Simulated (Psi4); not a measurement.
**wB97M-V/def2-SVP run of C3H8S (1-propanethiol)**

What is the vertical singlet–triplet gap of C3H8S (1-propanethiol) at wB97M-V/def2-SVP? 

The calculation is run with Psi4 1.11.

1 further run of the same task is left out (set aside as unsound or not needed).

### Step 1. The structure to begin with

C3H8S has 12 atoms, charge 0, and is taken as a singlet. SMILES: `CCCS`. The coordinates come from a PBE0-D4/def2-TZVP relaxation. This is one conformer, not always the lowest.

Bond lengths: C1–C2 1.517 Å, C2–C3 1.519 Å, C3–S4 1.814 Å, C1–H5 1.094 Å, C1–H6 1.092 Å, C1–H7 1.092 Å, C2–H8 1.097 Å, C2–H9 1.094 Å, C3–H10 1.092 Å, C3–H11 1.093 Å, S4–H12 1.342 Å. Some angles: C1–C2–C3 113.9°, C2–C3–S4 115.3°, C1–C2–H8 109.5°, C1–C2–H9 109.9°, C3–C2–H8 107.6°, C3–C2–H9 109.0°, C2–C1–H5 111.2°, C2–C1–H6 111.2°, C2–C1–H7 111.1°, C2–C3–H10 110.3°.

### Step 2. The energy at wB97M-V/def2-SVP

File calc.dat:

```
memory 1.6 GB

molecule {
  0 1
  C
  C 1 1.517295
  C 2 1.519274 1 113.92492
  S 3 1.814052 2 115.29223 1 66.08452
  H 1 1.094278 2 111.20911 3 56.51185
  H 1 1.092476 5 108.02647 2 122.3277
  H 1 1.091798 6 107.43644 5 -115.90516
  H 2 1.096588 1 109.46865 7 55.91889
  H 2 1.094164 8 106.68341 3 -116.83234
  H 3 1.092475 2 110.29894 9 60.16983
  H 3 1.092713 10 106.90431 2 -120.98099
  H 4 1.341554 3 97.57029 10 167.2336
  units angstrom
  symmetry c1
}

set basis def2-SVP
set puream true
set e_convergence 1e-09
set d_convergence 1e-08
set scf_type pk
set dft_radial_points 99
set dft_spherical_points 590

energy('wb97m-v')
```

Run with:

```console
$ psi4 -i calc.dat -o calc.out -n 1
```

calc.out:

```text
[...]
  Running in c1 symmetry.
[...]
  Nuclear repulsion =  167.166500363860990
[...]
  Multiplicity = 1
[...]
  Nalpha       = 21
  Nbeta        = 21
[...]
    Number of basis functions: 100
[...]
   @RKS iter   1:  -516.83463042153551   -2.39551e-01   5.45107e-03 DIIS/ADIIS
[...]
   @RKS iter  12:  -517.00870582172922   -2.61480e-12   3.38827e-09 DIIS
[...]
    Orbital Energies [Eh]
    ---------------------
    Doubly Occupied:
       1A    -89.149548     2A    -10.382805     3A    -10.358227
       4A    -10.349532     5A     -8.102637     6A     -6.018861
       7A     -6.015441     8A     -6.008831     9A     -0.928647
      10A     -0.850669    11A     -0.769839    12A     -0.685099
      13A     -0.579120    14A     -0.561356    15A     -0.516188
      16A     -0.504732    17A     -0.458554    18A     -0.444090
      19A     -0.435758    20A     -0.408607    21A     -0.325120
[...]
  @RKS Final Energy:  -517.00870582172922
   => Energetics <=
    Nuclear Repulsion Energy =            167.1665003638609903
    One-Electron Energy =               -1040.1740238181678251
    Two-Electron Energy =                 388.7250698216506066
    DFT Exchange-Correlation Energy =     -32.8919034589197850
    Empirical Dispersion Energy =           0.0000000000000000
    VV10 Nonlocal Energy =                  0.1656512698467283
    Total Energy =                       -517.0087058217292224
[...]
 Multipole Moments:
 ------------------------------------------------------------------------------------
     Multipole            Electronic (a.u.)      Nuclear  (a.u.)        Total (a.u.)
 ------------------------------------------------------------------------------------
 L = 1.  Multiply by 2.5417464519 to convert [e a0] to [Debye]
 Dipole X            :          3.9318393           -4.4174553           -0.4856159
 Dipole Y            :         -4.7765253            5.0390176            0.2624923
 Dipole Z            :          3.0603928           -3.2807890           -0.2203961
 Magnitude           :                                                    0.5943900
[...]
```

Run time: 5.9 min. Hardware: 1 thread of Intel Xeon Platinum 8375C at 2.90GHz (Ice Lake), shared host; peak memory 0.93 GiB.

### Step 3. The triplet, same level

File c3h8s.dat:

```
memory 1600 MB

molecule m {
  0 3
  C     -1.283300    -0.379200    -0.272800
  C      0.045200    -0.724800     0.373600
  C      1.180600     0.206600    -0.015700
  S      1.010700     1.918500     0.559900
  H     -1.199600    -0.359800    -1.363700
  H     -1.640700     0.599300     0.056300
  H     -2.049500    -1.112000    -0.012100
  H      0.337600    -1.742000     0.086700
  H     -0.058900    -0.723300     1.462800
  H      2.117600    -0.129200     0.434600
  H      1.332400     0.212800    -1.097800
  H      0.025600     2.287900    -0.272500
  symmetry c1
}

set {
  basis def2-SVP
  reference uks
  puream true
  e_convergence 1e-09
  d_convergence 1e-08
  scf_type pk
  dft_radial_points 99
  dft_spherical_points 590
  maxiter 200
}

energy("wb97m-v")
```

Run with:

```console
$ psi4 -i c3h8s.dat -o c3h8s.out -n 1
```

c3h8s.out:

```text
[...]
  Running in c1 symmetry.
[...]
  Nuclear repulsion =  167.166507708797212
[...]
  Multiplicity = 3
[...]
  Nalpha       = 22
  Nbeta        = 20
[...]
    Number of basis functions: 100
[...]
   @UKS iter   1:  -516.55055504960626    4.45241e-02   6.21327e-03 DIIS/ADIIS
[...]
   @UKS iter  19:  -516.79214673914680   -1.46656e-11   7.94497e-09 DIIS
[...]
   @S^2 Observed:                2.003580060E+00
[...]
    Orbital Energies [Eh]
    ---------------------
    Alpha Occupied:
       1A    -89.221660     2A    -10.380837     3A    -10.371774
       4A    -10.347236     5A     -8.169762     6A     -6.092509
       7A     -6.080990     8A     -6.078537     9A     -0.955743
      10A     -0.877028    11A     -0.786373    12A     -0.697348
      13A     -0.595239    14A     -0.573635    15A     -0.527370
      16A     -0.523915    17A     -0.472308    18A     -0.457266
      19A     -0.446814    20A     -0.436552    21A     -0.403636
      22A     -0.112611
    Alpha Virtual:
      23A      0.123019    24A      0.135384    25A      0.168961
[...]
  @UKS Final Energy:  -516.79214673914680
   => Energetics <=
    Nuclear Repulsion Energy =            167.1665077087972122
    One-Electron Energy =               -1038.9753475232016626
    Two-Electron Energy =                 387.7298005580300924
    DFT Exchange-Correlation Energy =     -32.8785581508834710
    Empirical Dispersion Energy =           0.0000000000000000
    VV10 Nonlocal Energy =                  0.1654506681110458
    Total Energy =                       -516.7921467391468013
[...]
 Multipole Moments:
 ------------------------------------------------------------------------------------
     Multipole            Electronic (a.u.)      Nuclear  (a.u.)        Total (a.u.)
 ------------------------------------------------------------------------------------
 L = 1.  Multiply by 2.5417464519 to convert [e a0] to [Debye]
 Dipole X            :          4.2909727           -4.0548080            0.2361646
 Dipole Y            :          5.2049214           -5.7643896           -0.5594682
 Dipole Z            :          2.5715416           -2.4493915            0.1221500
 Magnitude           :                                                    0.6194344
[...]
```

Run time: 10 min. Hardware: 1 thread of Intel Xeon Platinum 8375C at 2.90GHz (Ice Lake), shared host; peak memory 0.94 GiB.

### Step 4. What came out

At wB97M-V/def2-SVP:

| quantity | value |
| --- | --- |
| singlet: total energy | -517.00871 Eh |
| singlet: dipole moment | 1.51 D |
| singlet: HOMO energy | -8.85 eV |
| singlet: LUMO energy | 3.00 eV |
| singlet: HOMO–LUMO gap | 11.85 eV |
| triplet: total energy | -516.79215 Eh |
| triplet: dipole moment | 1.57 D |
| triplet: HOMO energy (highest over α and β) | -3.06 eV |
| triplet: LUMO energy (lowest over α and β) | -2.49 eV |
| triplet: ⟨S²⟩ | 2.004 |
| vertical energy of the triplet above the singlet | 5.893 eV |

What this shows: At this shape the triplet lies 5.89 eV (136 kcal/mol) above the singlet.
